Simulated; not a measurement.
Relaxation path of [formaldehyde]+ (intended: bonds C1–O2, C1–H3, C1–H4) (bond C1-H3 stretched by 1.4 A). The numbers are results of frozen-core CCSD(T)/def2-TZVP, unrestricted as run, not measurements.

```xyz
4

C      0.2394     0.2555    -0.0004
O      1.4119     0.0416    -0.0046
H     -1.4704    -1.5722     0.0023
H     -0.1810     1.2751     0.0026
```
Charge +1, spin multiplicity 2.

Energy above the end point at the optimiser's evaluations (trial steps that it rejected included):

| evaluation | kcal/mol |
|---|---|
| 1 | 30.40 |
| 2 | 15.53 |
| 3 | 5.02 |
| 5 | 1.00 |
| 6 | 0.59 |
| 7 | 0.25 |
| 8 | 0.08 |
| 9 | 0.18 |
| 10 | 0.02 |
| 12 | 0.00 |
| 13 | 0.00 |
| 14 | 0.00 |

Distances along the way (Å):

| evaluation | H3–H4 | C1–H3 |
|---|---|---|
| 1 | 3.13 | 2.50 |
| 3 | 2.63 | 2.28 |
| 6 | 2.42 | 2.37 |
| 8 | 2.61 | 2.74 |
| 11 | 2.75 | 2.85 |
| 14 | 2.81 | 2.88 |

Outcome: it ends as a complex of CHO + H (closest contact H3···H4 2.8 Å, total charge +1); minimum of the loosely bound pieces (Cs). Which piece holds the charge and spin is not read from the run. Distances between the pieces and their soft modes are only loosely converged. Another start of this set ends 25.8 kcal/mol lower at this level (the intended structure, bonds C1–O2, C1–H3, C1–H4; C2v). <S²> of the reference = 0.75.
